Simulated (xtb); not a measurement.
**GFN2-xTB run of C3H5OS+ (SMILES CSCC#[O+])**

What is the vertical singlet–triplet gap of C3H5OS+ at GFN2-xTB? 

The calculation is run with xtb 6.7.1.

1 further run of the same task is left out (set aside as unsound or not needed).

## (1) The molecule

The species is C3H5OS+ (10 atoms), meant as a singlet with charge +1. SMILES: `CSCC#[O+]`. The shape is that of a GFN2-xTB optimisation. This is one conformer, not always the lowest.

Bond lengths: C1–S2 1.809 Å, S2–C3 1.870 Å, C3–C4 1.397 Å, C4–O5 1.137 Å, C1–H6 1.086 Å, C1–H7 1.087 Å, C1–H8 1.089 Å, C3–H9 1.090 Å, C3–H10 1.092 Å. Some angles: C1–S2–C3 101.4°, S2–C3–C4 79.9°, C3–C4–O5 172.9°, S2–C1–H6 111.5°, S2–C1–H7 109.9°, S2–C1–H8 105.5°, S2–C3–H9 116.4°, S2–C3–H10 111.8°, C4–C3–H9 118.0°, C4–C3–H10 115.6°.

## (2) Energy and gradient at GFN2-xTB

in.coord

```
$coord angs
    -1.0586700    -1.1094500    -0.0917300  C
    -0.1123700    -0.1941700     1.1492600  S
     1.2705000     0.5147600     0.1089000  C
     0.3381200     1.5510800     0.0161500  C
    -0.3372000     2.4497700    -0.1573100  O
    -1.5172400    -0.4421400    -0.8154900  H
    -0.4209000    -1.8445400    -0.5757700  H
    -1.8422400    -1.6247500     0.4608600  H
     1.5215200    -0.0310300    -0.8010100  H
     2.1585000     0.7304700     0.7061500  H
$end
```

Started as:

```bash
$ xtb in.coord --json --grad --gfn 2 --chrg 1 | tee xtb.out
```

The program printed:

```text
* xtb version 6.7.1
   ID    Z sym.   atoms
    1    6 C      1, 3, 4
    2   16 S      2
    3    8 O      5
    4    1 H      6-10

           -------------------------------------------------
          |                Calculation Setup                |
           -------------------------------------------------

          program call               : xtb in.coord --json --grad --gfn 2 --chrg 1
          coordinate file            : in.coord
          omp threads                :                     1

           -------------------------------------------------
          |                 G F N 2 - x T B                 |
           -------------------------------------------------

      * Hamiltonian:
        H0-scaling (s, p, d)           1.850000    2.230000    2.230000
        zeta-weighting                 0.500000
      * Dispersion:
        s8                             2.700000
        a1                             0.520000
        a2                             5.000000
        s9                             5.000000
      * Repulsion:
        kExp                           1.500000    1.000000
        rExp                           1.000000
      * Coulomb:
        alpha                          2.000000
        third order                    shell-resolved
        anisotropic                    true
        a3                             3.000000
        a5                             4.000000
        cn-shift                       1.200000
        cn-exp                         4.000000
        max-rad                        5.000000

          ...................................................
          :                      SETUP                      :
          :.................................................:
          :  # basis functions                  31          :
          :  # atomic orbitals                  30          :
          :  # shells                           16          :
          :  # electrons                        28          :
          :  max. iterations                   250          :
          :  Hamiltonian                  GFN2-xTB          :
          :  restarted?                      false          :
          :  GBSA solvation                  false          :
          :  PC potential                    false          :
          :  electronic temp.          300.0000000     K    :
          :  accuracy                    1.0000000          :
          :  -> integral cutoff          0.2500000E+02      :
          :  -> integral neglect         0.1000000E-07      :
          :  -> SCF convergence          0.1000000E-05 Eh   :
          :  -> wf. convergence          0.1000000E-03 e    :
          :  Broyden damping             0.4000000          :
          :  net charge                          1          :
          :  unpaired electrons                  0          :
          ...................................................

 iter      E             dE          RMSdq      gap      omega  full diag
   1    -15.9319270 -0.159319E+02  0.515E+00    4.14       0.0  T
   2    -15.9643511 -0.324241E-01  0.262E+00    2.66       1.0  T
   3    -15.9656173 -0.126619E-02  0.142E+00    2.96       1.0  T
   4    -15.9690952 -0.347794E-02  0.439E-01    2.63       1.0  T
   5    -15.9694934 -0.398147E-03  0.210E-01    2.73       1.0  T
   6    -15.9695863 -0.929548E-04  0.586E-02    2.72       1.0  T
   7    -15.9695908 -0.448524E-05  0.310E-02    2.71       1.0  T
   8    -15.9695914 -0.565008E-06  0.130E-02    2.71       2.4  T
   9    -15.9695915 -0.114377E-06  0.329E-03    2.71       9.6  T
  10    -15.9695915  0.281184E-08  0.203E-03    2.71      15.6  T
  11    -15.9695915 -0.151777E-07  0.503E-04    2.71      62.8  T
  12    -15.9695915 -0.349623E-09  0.840E-05    2.71     376.3  T

   *** convergence criteria satisfied after 12 iterations ***

         #    Occupation            Energy/Eh            Energy/eV
      -------------------------------------------------------------
         1        2.0000           -1.0053055             -27.3558
       ...           ...                  ...                  ...
         8        2.0000           -0.7706499             -20.9705
         9        2.0000           -0.7380821             -20.0842
        10        2.0000           -0.7179041             -19.5352
        11        2.0000           -0.6914674             -18.8158
        12        2.0000           -0.6753043             -18.3760
        13        2.0000           -0.6655692             -18.1111
        14        2.0000           -0.6026056             -16.3977 (HOMO)
        15                         -0.5029496             -13.6860 (LUMO)
        16                         -0.4590122             -12.4904
        17                         -0.4312997             -11.7363
        18                         -0.3705680             -10.0837
        19                         -0.2135855              -5.8120
       ...                                ...                  ...
        30                          0.8269490              22.5024
      -------------------------------------------------------------
                  HL-Gap            0.0996559 Eh            2.7118 eV
             Fermi-level           -0.5527776 Eh          -15.0418 eV

 SCC (total)                   0 d,  0 h,  0 min,  0.005 sec
 SCC setup                      ...        0 min,  0.000 sec (  1.396%)
 Dispersion                     ...        0 min,  0.000 sec (  0.769%)
 classical contributions        ...        0 min,  0.000 sec (  0.287%)
 integral evaluation            ...        0 min,  0.001 sec ( 15.559%)
 iterations                     ...        0 min,  0.002 sec ( 51.194%)
 molecular gradient             ...        0 min,  0.001 sec ( 29.369%)
 printout                       ...        0 min,  0.000 sec (  1.276%)

         :::::::::::::::::::::::::::::::::::::::::::::::::::::
         ::                     SUMMARY                     ::
         :::::::::::::::::::::::::::::::::::::::::::::::::::::
         :: total energy             -15.774708548933 Eh    ::
         :: gradient norm              0.000800914144 Eh/a0 ::
         :: HOMO-LUMO gap              2.711776354763 eV    ::
         ::.................................................::
         :: SCC energy               -15.969587411498 Eh    ::
         :: -> isotropic ES            0.117812339790 Eh    ::
         :: -> anisotropic ES         -0.006805890821 Eh    ::
         :: -> anisotropic XC          0.010683775024 Eh    ::
         :: -> dispersion             -0.004998824176 Eh    ::
         :: repulsion energy           0.194878862565 Eh    ::
         :: add. restraining           0.000000000000 Eh    ::
         :: total charge               1.000000000000 e     ::
         :::::::::::::::::::::::::::::::::::::::::::::::::::::

           -------------------------------------------------
          |                Property Printout                |
           -------------------------------------------------

    * Orbital Energies and Occupations

         #    Occupation            Energy/Eh            Energy/eV
      -------------------------------------------------------------
         1        2.0000           -1.0053055             -27.3558
         2        2.0000           -0.9599133             -26.1206
         3        2.0000           -0.8995260             -24.4773
         4        2.0000           -0.8363624             -22.7586
         5        2.0000           -0.8345069             -22.7081
         6        2.0000           -0.8267774             -22.4978
         7        2.0000           -0.7955579             -21.6482
         8        2.0000           -0.7706499             -20.9705
         9        2.0000           -0.7380821             -20.0842
        10        2.0000           -0.7179041             -19.5352
        11        2.0000           -0.6914674             -18.8158
        12        2.0000           -0.6753043             -18.3760
        13        2.0000           -0.6655692             -18.1111
        14        2.0000           -0.6026056             -16.3977 (HOMO)
        15                         -0.5029496             -13.6860 (LUMO)
        16                         -0.4590122             -12.4904
        17                         -0.4312997             -11.7363
        18                         -0.3705680             -10.0837
        19                         -0.2135855              -5.8120
        20                         -0.2011367              -5.4732
        21                         -0.1663696              -4.5271
        22                         -0.1536739              -4.1817
        23                         -0.0633100              -1.7228
        24                         -0.0391820              -1.0662
        25                          0.0091182               0.2481
       ...                                ...                  ...
        30                          0.8269490              22.5024
      -------------------------------------------------------------
                  HL-Gap            0.0996559 Eh            2.7118 eV
             Fermi-level           -0.5527776 Eh          -15.0418 eV

     #   Z          covCN         q      C6AA      α(0)
     1   6 C        3.745    -0.117    22.810     6.813
     2  16 S        2.764     0.199   133.197    19.425
     3   6 C        3.792    -0.082    22.078     6.691
     4   6 C        2.666     0.303    21.850     7.648
     5   8 O        0.856    -0.033    15.555     5.288
     6   1 H        0.925     0.103     1.758     2.073
     7   1 H        0.925     0.113     1.674     2.023
     8   1 H        0.925     0.130     1.533     1.936
     9   1 H        0.924     0.188     1.164     1.687
    10   1 H        0.924     0.196     1.119     1.655

 Mol. C6AA /au·bohr⁶  :       1260.608696
 Mol. C8AA /au·bohr⁸  :      37930.930315
 Mol. α(0) /au        :         55.239610

Wiberg/Mayer (AO) data.
largest (>0.10) Wiberg bond orders for each atom

 ---------------------------------------------------------------------------
     #   Z sym  total        # sym  WBO       # sym  WBO       # sym  WBO
 ---------------------------------------------------------------------------
     1   6 C    3.936 --     2 S    1.013     6 H    0.971     7 H    0.969
                             8 H    0.954
     2  16 S    2.592 --     1 C    1.013     3 C    0.884     4 C    0.456
                             5 O    0.180
     3   6 C    3.940 --     4 C    1.159     9 H    0.897    10 H    0.889
                             2 S    0.884
     4   6 C    3.902 --     5 O    2.234     3 C    1.159     2 S    0.456
     5   8 O    2.571 --     4 C    2.234     2 S    0.180
     6   1 H    0.989 --     1 C    0.971
     7   1 H    0.987 --     1 C    0.969
     8   1 H    0.983 --     1 C    0.954
     9   1 H    0.965 --     3 C    0.897
    10   1 H    0.962 --     3 C    0.889
 ---------------------------------------------------------------------------

Topologies differ in total number of bonds
Writing topology from bond orders to xtbtopo.mol

molecular dipole:
                 x           y           z       tot (Debye)
 q only:        0.709       0.211       0.264
   full:        0.738       0.152       0.115       1.938
molecular quadrupole (traceless):
                xx          xy          yy          xz          yz          zz
 q only:        3.201       4.531       0.050       0.352       0.666      -3.251
  q+dip:        4.085       4.255      -0.303       0.288       1.114      -3.782
   full:        3.807       5.871      -0.743       0.250       1.224      -3.064

           -------------------------------------------------
          | TOTAL ENERGY              -15.774708548933 Eh   |
          | GRADIENT NORM               0.000800914144 Eh/α |
          | HOMO-LUMO GAP               2.711776354763 eV   |
           -------------------------------------------------

------------------------------------------------------------------------
------------------------------------------------------------------------
 total:
 * wall-time:     0 d,  0 h,  0 min,  0.012 sec
 *  cpu-time:     0 d,  0 h,  0 min,  0.012 sec
 * ratio c/w:     1.000 speedup
 SCF:
 * wall-time:     0 d,  0 h,  0 min,  0.005 sec
 *  cpu-time:     0 d,  0 h,  0 min,  0.005 sec
 * ratio c/w:     1.000 speedup
```

Standard error:

```text
normal termination of xtb
```

Run time: 0.03 s. Hardware: 1 thread of Intel Xeon Platinum 8488C (Sapphire Rapids), shared host.

[end of part 1 of 2]
